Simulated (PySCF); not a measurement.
Excited states between 380 and 750 nm. Vertical TDDFT excitations of isolated species (PySCF; the level stands beside each; core orbitals frozen in the response), one conformer each, no solvent. Ions are computed without counter-ions or solvent.

1. `FC(F)(F)[SiH]1C[SiH2]C1`
2. `[NH3+]C1CCC1`
3. `C=[N+](C)CC`
4. `C#Cc1nncnc1C`
5. `S=C=NB(N=C=S)N=C=S`
6. `[H][Zn][CH3]`
7. `C=N[C@]12C[C@](B(O)O)(C1)C2`
8. `[F][Cu]`

Problem. For which of them does the calculation put a singlet between 380 and 750 nm?

Solution. 4 and 8.

1. (B3LYP/def2-SVPD on a GFN2-xTB geometry) 195 nm (f 0.000); 177 nm (f 0.022); 175 nm (f 0.002); 170 nm (f 0.024); 168 nm (f 0.002).
2. (PBE0/def2-SVPD on a GFN2-xTB geometry) 161 nm (f 0.012); 160 nm (f 0.004); 152 nm (f 0.034); 141 nm (f 0.000); 139 nm (f 0.023).
3. (wB97X-D/def2-SVPD on a GFN2-xTB geometry) 179 nm (f 0.034); 170 nm (f 0.201); 166 nm (f 0.007); 153 nm (f 0.019); 149 nm (f 0.075).
4. (wB97X-D/def2-SVPD on a GFN2-xTB geometry) 393 nm (f 0.003); 331 nm (f 0.001); 241 nm (f 0.199); 230 nm (f 0.000); 219 nm (f 0.143). S1 lies in the visible range (380 to 750 nm), at 393 nm, f = 0.0034; light of that wavelength is violet, and its complementary colour is yellow-green; a Tamm–Dancoff triplet lies at 493 nm, without intensity as long as spin–orbit coupling is left out.
5. (CAM-B3LYP/def2-SVPD on a PBE0-D3(BJ)/def2-SVP geometry) 342 nm (f 0.000); 302 nm (f 0.000 summed over 2 states); 279 nm (f 0.561 summed over 2 states); 238 nm (f 0.000); 233 nm (f 0.000). No computed singlet lies in the visible range (380 to 750 nm); the lowest, at 342 nm, stands 0.37 eV above its violet end (3.26 eV).
6. (PBE0/def2-SVPD on a PBE0-D3(BJ)/def2-SVP geometry) 212 nm (f 0.003 summed over 2 states); 178 nm (f 0.289); 155 nm (f 0.514 summed over 2 states); 146 nm (f 0.109); 143 nm (f 0.095).
7. (PBE0/def2-SVPD on a PBE0-D3(BJ)/def2-SVP geometry) 262 nm (f 0.001); 204 nm (f 0.007); 181 nm (f 0.001); 180 nm (f 0.000); 175 nm (f 0.355).
8. (CAM-B3LYP/aug-cc-pVTZ on a PBE0-D3(BJ)/def2-TZVP geometry) 509 nm (f 0.003); 501 nm (f 0.012 summed over 2 states); 439 nm (f 0.000 summed over 2 states); 230 nm (f 0.007 summed over 2 states); 203 nm (f 0.154 summed over 2 states) [of 10 roots; the last level is left out, as the window may have cut its degenerate partner]. 5 computed singlets (S1 to S5) lie in the visible range (380 to 750 nm), the largest f among them at 501 nm, f = 0.0060; light of that wavelength is blue-green to green, and its complementary colour is red to purple; a Tamm–Dancoff triplet lies at 620 nm, without intensity as long as spin–orbit coupling is left out.

Wall time of the runs: TDDFT CAM-B3LYP/aug-cc-pVTZ (2 atoms), 5.8 s; TDDFT PBE0/def2-SVPD (3 runs, 6 to 20 atoms), 6 s to 11 min each; TDDFT CAM-B3LYP/def2-SVPD (10 atoms), 59 s; TDDFT wB97X-D/def2-SVPD (2 runs, 14 to 15 atoms), 30 s to 2.1 min each; TDDFT B3LYP/def2-SVPD (15 atoms), 86 s. They ran on one thread of various Arm Neoverse and Intel Xeon processors (where recorded). The times give a sense of scale, and aren't a controlled comparison. Some hosts were shared, so the times are rough.
